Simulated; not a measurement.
**How far each method lies from RCCSDT(Q) for H2Ge–CH, doublet**

Geometry: displaced at random from a stationary point.

```yaml
atoms:
  - { symbol: Ge, position_ang: [0.0249, 0.0104, 0.2513] }
  - { symbol: C, position_ang: [-0.1400, -0.0831, -1.4846] }
  - { symbol: H, position_ang: [-0.0634, 1.3134, 1.0135] }
  - { symbol: H, position_ang: [0.0198, -1.3312, 1.1230] }
  - { symbol: H, position_ang: [-0.0833, 0.2588, -2.5569] }
```

Basis cc-pVDZ. Only valence electrons are correlated (noble-gas cores and the filled d shells of p-block atoms frozen), which leaves 11 electrons in 41 orbitals. R marks a restricted (for open shells ROHF) determinant, U an unrestricted one. No spin–orbit coupling is included, and no scalar relativity.

Full CI isn't at hand for all of this; RCCSDT(Q) serves as the reference, and is uncertain by about the last step of the cluster series. The frozen core follows each run's orbitals, which can shift R against U totals by a few meV for light atoms and by up to 0.1 eV past Ca.

The UHF ⟨S²⟩ is 1.294 and the T1 diagnostic (RCCSD) is 0.0294. The largest doubles amplitude (RCCSD) is 0.153.

```
   level  E − E(RCCSDT(Q)) (kJ/mol)  share of correlation (%)  wall time
     RHF                      683.4                      0.00          –
    RMP2                      125.9                     81.58          –
   RCCSD                       30.2                     95.59          –
RCCSD(T)                        5.6                     99.18      9.5 s
 BCCD(T)                        5.9                     99.13      9.5 s
  RCCSDT                        1.9                     99.72          –
```

The correlation energy at RCCSDT(Q), counted from RHF, is -7.083 eV. That run took 75 s on 1 thread of Arm Neoverse V2, shared host.

Run but not shown, since their state or frozen core can't be matched to the reference's or they repeat it: UHF, UMP2, UCCSD, UCCSD(T), UCCSDT, UCCSDT(Q).

Times hold each run's SCF and search for its determinant on a shared host, so for small cases they say little of a method's own cost; they ran on 1 thread of Arm Neoverse V2.
